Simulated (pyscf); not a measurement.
One insertion on the singlet surface with elements of a group swapped. CCSD(T)/def2-TZVPP + ΔMP2(QZVPP), kJ/mol, from the separated reactants. PySCF, gas phase, ωB97X-D3(BJ)/def2-SVP geometries. Correlated levels are frozen-core, on RHF or UHF. ΔMP2 is the change of the MP2 total energy from the triple- to the quadruple-zeta basis.

```csv
step,barrier,reaction energy,imaginary mode (i cm⁻¹)
`[PH3]` + `[SiH2]` [singlet] → `[SiH3][PH2]`,[?],[?],697
`[AsH3]` + `[SiH2]` [singlet] -> `[SiH3][AsH2]`,-44.0,-262.2,407
```

Question: Fill in the missing entries.

Answer: 
- `[PH3]` + `[SiH2]` [singlet] → `[SiH3][PH2]`, barrier: -19.8
- `[PH3]` + `[SiH2]` [singlet] → `[SiH3][PH2]`, reaction energy: -251.7

Row 1: On the reactant side the descent ends in an adduct with a H–Si contact, 37.3 kJ/mol under the separated species and 10.3 kJ/mol under the saddle at ωB97X-D3(BJ)/def2-TZVP. Row 2: On the reactant side the descent ends in an adduct with a As–Si, H–Si contact, 56.1 kJ/mol under the separated species and 1.6 kJ/mol under the saddle at ωB97X-D3(BJ)/def2-TZVP. Each row is the saddle that its search found. The CCSD(T) − MP2 part came from the unnamed code, without density fitting, on the same reference. The frozen core leaves the outer d or s,p core shells of the metals and heavy elements correlated in the MP2 and CC values, and def2-TZVPP describes them poorly, which can shift differences by a few kcal/mol. Elements up to Kr have no core potential and no relativistic terms here.
